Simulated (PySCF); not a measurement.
CHO (SMILES [CH-]=O), charge -1, singlet, at the geometry of the source list (in this run its highest filled SCF level lies above zero, so its values depend strongly on the basis, on diffuse functions most of all). Base run: R2SCAN/6-31G (PySCF).

PySCF was given this input:
```python
from pyscf import gto, scf, dft

mol = gto.M(
    atom='''
O     0.00000000    0.31146300    1.00926000
C     0.00000000    0.31146300   -0.21085500
H     0.00000000   -0.62292700   -0.79840500
''',
    basis='6-31g',
    charge=-1,
    verbose=4,
    symmetry=True,
)

mf = dft.RKS(mol)
mf.xc = 'r2scan'
mf.kernel()
mf.analyze()
```

The base run was repeated with changes; each row names its change, and settings that it needs were set with it.

| change | ΔE vs base (mEh) | point group used | SCF cycles |
|---|---|---|---|
| base | 0.000 | Cs | 9 |
| symmetry = off | 0.000 | C1 | 9 |
| irrep_nelec = A':16 | 1202.8 | Cs | 12 |
| irrep_nelec = A':12 A":4 | 161.5 | Cs | 9 |
